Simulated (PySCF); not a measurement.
Gas-phase reaction: 2 CO + 2 C₄H₁₀ (n-butane) = CH₃COOH + 4 C₂H₄

Method: PySCF energies plus ideal-gas RRHO corrections (1 bar). 'Table' is the NASA 1993 thermochemical table (part measured, part estimated). † marks an energy on the PBE0/def2-TZVP geometry and frequencies; other levels use their own. CCSD(T) freezes the core. 6-31G* has spherical d functions here. All species are closed-shell singlets. B3LYP is the form with VWN-RPA correlation. CCSD(T) isn't extrapolated to the basis-set limit.

Levels: a) LDA/def2-TZVP†; b) HF/6-31G*; c) B3LYP/6-31G*; d) CCSD(T)/def2-SVP†.

Problem. Order the levels by the distance of their ΔH°(298 K) from the table for this reaction, closest first.

Solution. c (+2 kJ), a (-39 kJ), d (+64 kJ), b (+89 kJ)

The table gives 250 kJ. The order holds for this reaction alone, and for the 1993 entries, some of which have been revised since.
